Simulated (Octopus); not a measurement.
# CHClF2 (SMILES FC(F)Cl): a chain of runs, part 2 of 2

Octopus 16.4. The steps go on from the part before.

### Step 3. The response to a field at PZ81 LDA (scalar, in the pseudopotentials, pseudodojo_lda potentials, box margin 4 angstrom, extra states 0, frequencies ev (0) eV, grid spacing 0.19 angstrom) (run 2)

The input, geometry.xyz:

```xyz
5

F      0.028880    -0.553360     1.230560
C      0.099380     0.038340     0.036560
F      0.834180    -0.731160    -0.768640
Cl    -1.521020     0.223640    -0.632540
H      0.558580     1.022540     0.134060
```

Launch:

```
$ OMP_NUM_THREADS=1 octopus > em_resp.log
```

What it wrote:

```text
Version                : 16.4
************************** Calculation Mode **************************
Input: [CalculationMode = em_resp]
Input: [SpinComponents = unpolarized]
******************************* Space ********************************
Octopus will run in 3 dimension(s).
Octopus will treat the system as periodic in 0 dimension(s).
Input: [AllElectronType = no]
Input: [PseudopotentialSet = pseudodojo_lda]
Reading Coordinates from geometry.xyz
****************************** Species *******************************
  Species 'F'
    type             : pseudopotential
    file format      : UPF2
    valence charge   : 7.0
    atomic number    :   9
    form on file     : kleinman-bylander
    lmax             : 2
    llocal           : -1
    projectors per l : 2
    total projectors : 6
    application form : kleinman-bylander
    orbitals         :  4
    bound orbitals   :  4
  Species 'C'
    type             : pseudopotential
    file format      : UPF2
    valence charge   : 4.0
    atomic number    :   6
    form on file     : kleinman-bylander
    lmax             : 1
    llocal           : -1
    projectors per l : 2
    total projectors : 4
    application form : kleinman-bylander
    orbitals         :  4
    bound orbitals   :  4
  Species 'Cl'
    type             : pseudopotential
    file format      : UPF2
    valence charge   : 7.0
    atomic number    :  17
    form on file     : kleinman-bylander
    lmax             : 2
    llocal           : -1
    projectors per l : 2
    total projectors : 6
    application form : kleinman-bylander
    orbitals         :  4
    bound orbitals   :  4
  Species 'H'
    type             : pseudopotential
    file format      : UPF2
    valence charge   : 1.0
    atomic number    :   1
    form on file     : kleinman-bylander
    lmax             : 1
    llocal           : -1
    projectors per l : 2
    total projectors : 4
    application form : kleinman-bylander
    orbitals         :  1
    bound orbitals   :  1
***************************** Symmetries *****************************
Symmetry elements :
Symmetry group    : C1
Input: [CurvMethod = curv_affine]
Input: [DerivativesStencil = stencil_star]
Input: [SmearingFunction = semiconducting]
Input: [SymmetrizeDensity = no]
******************************* States *******************************
Total electronic charge  =       26.000
Number of states         =       13
States block-size        =        4
************************** Parallelization ***************************
Info: Octopus will run in *serial*
******************************** Grid ********************************
Simulation Box:
  Type = minimum
  Radius  [A] =   4.000
Main mesh:
  Spacing [A] = ( 0.190, 0.190, 0.190)    volume/point [A^3] =      0.00686
  # inner mesh =      73738
  # total mesh =     107560
  Grid Cutoff [eV] =  1041.634699    Grid Cutoff [Ry] =    76.558745
Input: [StatesPack = yes]
** Warning:
**   Unknown XC functional for species 'F'
** Warning:
**   The XCFunctional that you selected does not match the one used
**   to generate the pseudopotentials.
Input: [StatesOrthogonalization = cholesky_serial]
**************************** Theory Level ****************************
Input: [TheoryLevel = kohn_sham]
Exchange-correlation:
  Exchange
    Slater exchange (LDA)
  Correlation
    Perdew & Zunger (Modified) (LDA)
****************************** Hartree *******************************
Input: [DressedOrbitals = no]
The chosen Poisson solver is 'interpolating scaling functions'
Input: [FilterPotentials = filter_TS]
Info: Pseudopotential for F
  Radii for localized parts:
    local part     =  1.2 A
    non-local part =  1.3 A
    orbitals       =  3.5 A
Info: Pseudopotential for C
  Radii for localized parts:
    local part     =  1.1 A
    non-local part =  1.1 A
    orbitals       =  4.8 A
Info: Pseudopotential for Cl
  Radii for localized parts:
    local part     =  1.2 A
    non-local part =  1.4 A
    orbitals       =  4.2 A
Info: Pseudopotential for H
  Radii for localized parts:
[... 29 lines left out ...]
** Warning:
[... 11 lines left out ...]
** Warning:
[... 9 lines left out ...]
** Warning:
[... 1 line left out ...]
** Warning:
[... 1 line left out ...]
** Warning:
[... 120 lines left out ...]
Info: SCF for response converged in   13 iterations.
[... 120 lines left out ...]
Info: SCF for response converged in   13 iterations.
[... 8 lines left out ...]
    1    3            0.151603      12        0.612498E-02
[... 10 lines of this table left out ...]
SCF Residual:     0.247446E+01 (abs),     0.951716E-01 (rel)
--------------------------------------------
LR SCF Iteration:   2
Frequency:             0.000000 Eta :             0.000000
   ik  ist                norm   iters            residual
    1    1            0.106890      11        0.309343E-02
    1    2            0.127410      11        0.363663E-02
    1    3            0.180600      11        0.565355E-02
[... 10 lines of this table left out ...]
SCF Residual:     0.789126E+00 (abs),     0.303510E-01 (rel)
--------------------------------------------
LR SCF Iteration:   3
Frequency:             0.000000 Eta :             0.000000
   ik  ist                norm   iters            residual
    1    1            0.101528       8        0.276360E-02
    1    2            0.121774       8        0.218758E-02
    1    3            0.189746       8        0.574223E-02
[... 10 lines of this table left out ...]
SCF Residual:     0.472252E+00 (abs),     0.181635E-01 (rel)
--------------------------------------------
LR SCF Iteration:   4
Frequency:             0.000000 Eta :             0.000000
   ik  ist                norm   iters            residual
    1    1            0.092532      10        0.150257E-02
    1    2            0.112741      10        0.153693E-02
    1    3            0.184002      10        0.253167E-02
[... 10 lines of this table left out ...]
SCF Residual:     0.152800E+00 (abs),     0.587694E-02 (rel)
--------------------------------------------
LR SCF Iteration:   5
Frequency:             0.000000 Eta :             0.000000
   ik  ist                norm   iters            residual
    1    1            0.089888       9        0.543826E-03
    1    2            0.110241       9        0.499015E-03
    1    3            0.174267       9        0.143147E-02
[... 10 lines of this table left out ...]
SCF Residual:     0.305436E-01 (abs),     0.117475E-02 (rel)
--------------------------------------------
LR SCF Iteration:   6
Frequency:             0.000000 Eta :             0.000000
   ik  ist                norm   iters            residual
    1    1            0.089443       9        0.128508E-03
    1    2            0.109678       9        0.137736E-03
    1    3            0.173652       9        0.270177E-03
[... 10 lines of this table left out ...]
SCF Residual:     0.116617E-01 (abs),     0.448527E-03 (rel)
--------------------------------------------
LR SCF Iteration:   7
Frequency:             0.000000 Eta :             0.000000
   ik  ist                norm   iters            residual
    1    1            0.089197       9        0.486089E-04
    1    2            0.109382       9        0.531412E-04
    1    3            0.173727       9        0.697235E-04
[... 10 lines of this table left out ...]
SCF Residual:     0.366073E-02 (abs),     0.140797E-03 (rel)
--------------------------------------------
LR SCF Iteration:   8
Frequency:             0.000000 Eta :             0.000000
   ik  ist                norm   iters            residual
    1    1            0.089185       9        0.172150E-04
    1    2            0.109374       9        0.122984E-04
    1    3            0.173726       9        0.274455E-04
[... 10 lines of this table left out ...]
SCF Residual:     0.157747E-02 (abs),     0.606718E-04 (rel)
--------------------------------------------
LR SCF Iteration:   9
Frequency:             0.000000 Eta :             0.000000
   ik  ist                norm   iters            residual
    1    1            0.089181      10        0.120126E-04
    1    2            0.109375      10        0.604986E-05
    1    3            0.173675      10        0.126323E-04
[... 10 lines of this table left out ...]
SCF Residual:     0.394020E-03 (abs),     0.151546E-04 (rel)
--------------------------------------------
LR SCF Iteration:  10
Frequency:             0.000000 Eta :             0.000000
   ik  ist                norm   iters            residual
    1    1            0.089179      21        0.285537E-05
    1    2            0.109374      21        0.136420E-05
    1    3            0.173667      21        0.190448E-06
[... 10 lines of this table left out ...]
SCF Residual:     0.186725E-03 (abs),     0.718172E-05 (rel)
--------------------------------------------
LR SCF Iteration:  11
Frequency:             0.000000 Eta :             0.000000
   ik  ist                norm   iters            residual
    1    1            0.089180      19        0.179598E-05
    1    2            0.109375      19        0.835709E-06
    1    3            0.173668      19        0.180935E-06
[... 10 lines of this table left out ...]
SCF Residual:     0.506328E-04 (abs),     0.194742E-05 (rel)
--------------------------------------------
LR SCF Iteration:  12
Frequency:             0.000000 Eta :             0.000000
   ik  ist                norm   iters            residual
    1    1            0.089180      16        0.936206E-06
    1    2            0.109375      16        0.587214E-06
    1    3            0.173668      16        0.572685E-07
[... 10 lines of this table left out ...]
SCF Residual:     0.257647E-04 (abs),     0.990949E-06 (rel)
--------------------------------------------
LR SCF Iteration:  13
Frequency:             0.000000 Eta :             0.000000
   ik  ist                norm   iters            residual
    1    1            0.089179       6        0.956213E-06
    1    2            0.109375       6        0.729678E-06
    1    3            0.173667       6        0.738333E-06
[... 10 lines of this table left out ...]
SCF Residual:     0.752720E-05 (abs),     0.289508E-06 (rel)
--------------------------------------------
Info: SCF for response converged in   13 iterations.
      Total Hamiltonian applications:    2094
Info: Calculating polarizabilities.
Octopus emitted 5 warnings.
Octopus used 2 experimental features:
  Since you used one or more experimental features, results are likely
  wrong and should not  be considered as valid scientific data.  Check
  or contact the octopus developers for details.
```

It took 13 s on 1 thread of AMD EPYC 9R45 (Zen 5), shared host; peak memory 0.13 GiB.

### Step 4. What came out

The summary covers parts 1 to 2.

| quantity | value |
| --- | --- |
| run 1, PZ81 LDA: total energy | -72.24557 Eh |
| run 1, PZ81 LDA: dipole moment | 1.37 D |
| run 1, PZ81 LDA: HOMO energy | -8.31 eV |
| run 2, PZ81 LDA: mean static polarisability | 32.7 bohr³ |
